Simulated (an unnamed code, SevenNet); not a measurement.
Equilibrium volume per atom of chalcopyrite CuGaS2 at several levels of theory

No measured value is used here.

```tsv
level (code)	value (Å³/atom)
SevenNet-l3i5	19.09
LDA (unnamed code)	17.71
PBE (unnamed code)	19.18
PBEsol (unnamed code)	18.27
RPBE (unnamed code)	19.87
PBE-D3(BJ) (unnamed code)	18.46
PBEsol-D3(BJ) (unnamed code)	17.76
rVV10 (unnamed code)	19.41
r²SCAN-D4 (unnamed code)	18.35
```

Cutoffs differ between the levels. The unnamed code's density-functional and Hartree–Fock values are scalar-relativistic unless marked +SOC, with PAW data made under PBE.

Machine-learned potentials (SevenNet-l3i5) are trained on DFT data: a solid inside that data is no test of them.

The unnamed code is a program for electronic structure.
